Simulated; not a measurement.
Ideal-gas functions of CH₄Al₂ (`[CH2]1[AlH][AlH]1`) at 800 K and 1 bar, from a frequency run at PBE0-D4/def2-TZVP.

Molar mass 70.01 g/mol, point group Cs (symmetry number 1), electronic degeneracy 1, moments of inertia 31.958, 97.291, 126.195 u Å². Harmonic wavenumbers (cm⁻¹, unscaled): 131, 323, 378, 395, 468, 562, 563, 592, 757, 818, 1298, 1877, 1886, 2803, 3131.

Use S(trans) = R[1.5 ln M + 2.5 ln T − 1.1517]; rotational temperatures θ = 24.2544 K / I; S(rot) = R[ln(√π/σ · √(T³/θAθBθC)) + 1.5]; for each mode x = 1.438777 ν̃/T, S = R[x/(eˣ − 1) − ln(1 − e⁻ˣ)] and H = RT x/(eˣ − 1); 1 cm⁻¹ = 0.0119627 kJ/mol; R = 8.31446 J/(mol·K).

By hand: the entropy, in J/(mol·K).

Translation 182.4. Rotation: θ = 0.7589, 0.2493, 0.1922 K, giving 114.4. Vibration, mode by mode: 20.35, 12.95, 11.68, 11.33, 9.99, 8.57, 8.56, 8.18, 6.36, 5.82, 2.93, 1.28, 1.27, 0.33, 0.20, in all 109.8. Electronic 0.0. Sum 406.6 J/(mol·K).

By hand: H − E and G − E in kJ/mol, counted from the electronic energy.

Zero-point energy ½ × 15982 × 0.0119627 = 95.6; thermal vibration 45.3; translation, rotation and pV give 4 RT = 26.6. H − E = 167.5 kJ/mol, and G − E = 167.5 − 800 × 406.6/1000 = -157.8 kJ/mol.

Vibration gives 27 % of the entropy, 20.4 J/(mol·K) of it from the mode under 150 cm⁻¹: soft modes count most, and the harmonic formula is weakest for them.

Wall-clock times of runs on this molecule (7 atoms): PBE0-D4/def2-TZVP relaxation, 21 s; PBE0-D4/def2-TZVP vibrational analysis, 61 s. They ran on 2 threads of Arm Neoverse V1. The hosts were shared with other jobs. The program was a development build.
